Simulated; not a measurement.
# Errors in the atomisation enthalpy at 298 K

6 molecules with nitrogen; the atomisation enthalpy at 298 K in kJ/mol, computed less measured. Shapes, held fixed at every level: PBE0-D4/def2-TZVP. Flexible molecules stand in one conformer, not always the lowest. Thermal terms are harmonic and unscaled (PBE0-D4/def2-TZVP); the spin-orbit lowering of the free atoms is taken from their spectra. Programs: an electronic-structure code. Measured values: Active Thermochemical Tables, CRC Handbook of Chemistry and Physics.

Levels: A = PBE0-D4/def2-TZVPP; B = MP2/def2-SVP; C = CCSD(T)/def2-SVP; D = CCSD/def2-TZVPP.

```csv
molecule,from tabulated heats,A,B,C,D
NH3 (ammonia),1172,-16,-116,-105,-53
HNO3 (peroxynitrous acid),1451,+3,-118,-188,-180
C3H4N2 (imidazole),3835,+71,-117,-213,-228
C3H5N (SMILES CCC#N),3661,+16,-118,-173,-170
C5H7N (2-methyl-1H-pyrrole),5509,+86,-140,-243,-264
C5H7N (SMILES Cn1cccc1),5480,+84,-139,-241,-265
```

Problem. Sum up the errors.

Solution. 
```tsv
level	kind	mean error	mean absolute error	worst case
PBE0-D4/def2-TZVPP	global hybrid	+40.7	46.0	C5H7N (2-methyl-1H-pyrrole)
MP2/def2-SVP	perturbation theory	-124.7	124.7	C5H7N (2-methyl-1H-pyrrole)
CCSD(T)/def2-SVP	coupled cluster or CI	-193.8	193.8	C5H7N (2-methyl-1H-pyrrole)
CCSD/def2-TZVPP	coupled cluster or CI	-193.3	193.3	C5H7N (1-methylpyrrole)
```

On this set PBE0-D4/def2-TZVPP has the smallest mean absolute error and CCSD(T)/def2-SVP the largest. PBE0-D4/def2-TZVPP is too high in 5 of 6; MP2/def2-SVP is too low in 6 of 6; CCSD(T)/def2-SVP is too low in 6 of 6; CCSD/def2-TZVPP is too low in 6 of 6. Heats of the atoms come from ATcT where it has them. The levels differ in basis as well as in method. The largest two are near a tie. For PBE0-D4/def2-TZVPP and MP2/def2-SVP and CCSD(T)/def2-SVP and CCSD/def2-TZVPP the error tends to grow with the atomisation enthalpy. Correlated wave functions converge slowly with the basis. CCSD also lacks the triples, which bind further. T1 is large for HNO3 (0.025), so single-reference values are less sure there. The set is small.

Wall times with 4 to 13 atoms in the input: PBE0-D4/def2-TZVPP single point (6 runs), 0.45 to 3 s each; CCSD(T)/def2-SVP single point (6 runs), 0.51 to 9.5 s each; CCSD(T)/def2-TZVPP single point (6 runs), 1.6 s to 4.8 min each; PBE0-D4/def2-TZVP vibrational analysis (6 runs), 7.5 s to 3.4 min each. They ran on 2 to 4 threads of various AMD EPYC, Arm Neoverse and Intel Xeon processors. Launch command of the longest: `dft run in.yaml --threads 4 --pin off --events-out ev --progress --plain --max-ram 10444MiB`. This isn't a like-for-like benchmark. The hosts were shared, so the times are rough. The program was a development build.
